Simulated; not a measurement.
in.yaml

```yaml
crystal:
  periodic: [false, false, false]
  atoms:
    - {symbol: B, position_ang: [0.000000, -1.357439, 0.902312]}
    - {symbol: P, position_ang: [0.000000, 0.364150, 1.429352]}
    - {symbol: Ga, position_ang: [0.000000, 0.044527, -0.742191]}
    - {symbol: H, position_ang: [0.000000, 0.289310, -2.261583]}
basis:
  gaussian: {orbitals: STO-3G}
magnetization: {spin_polarized: false, initial_magnetization: 4}
correlation: {active_space: {window: {electrons: 6, orbitals: 9}}}
accuracy: high
```

```sh
$ dft run in.yaml --threads 1 --pin off --events-out ev --progress --plain --max-ram 2393MiB
```

The program prints:

```
540 factors; integrals over basis functions are off by at most 9.7e-9 eV
mean field evaluation 1: about -61562.0810 eV, gradient 3.6e1 eV
mean field evaluation 2: about -61562.1352 eV, gradient 3.6e1 eV
mean field evaluation 4: about -61566.2408 eV, gradient 2.9e1 eV
mean field evaluation 8: about -61566.6598 eV, gradient 9.4e0 eV
mean field evaluation 16: about -61570.6139 eV, gradient 5.4e-1 eV
mean field evaluation 32: about -61570.6266 eV, gradient 1.9e-2 eV
mean field evaluation 64: about -61569.7091 eV, gradient 9.3e0 eV
mean field evaluation 96: about -61570.6265 eV, gradient 4.0e-2 eV
mean field evaluation 128: about -61570.6263 eV, gradient 5.9e-2 eV
mean field evaluation 160: about -61570.6198 eV, gradient 3.1e-2 eV
mean field evaluation 192: about -61570.5124 eV, gradient 1.9e-1 eV
mean field -61570.62682288 eV, -2262.6788016710 hartree, gradient 5.2e-8 eV, S^2 6.000000; 16 other end points of the search recorded, 0 dependent functions left out
reference -61570.62682288 eV, -2262.6788016710 hartree; 28, 24 occupied and 5, 9 virtual orbitals, 540 factors
state -61571.63787233 eV, -2262.7159570532 hartree
Total energy: -61571.63787233 eV, -2262.7159570532 hartree
```

Ran on 1 thread of Arm Neoverse V1, shared host: 27 s wall, 0.13 GiB peak host memory.
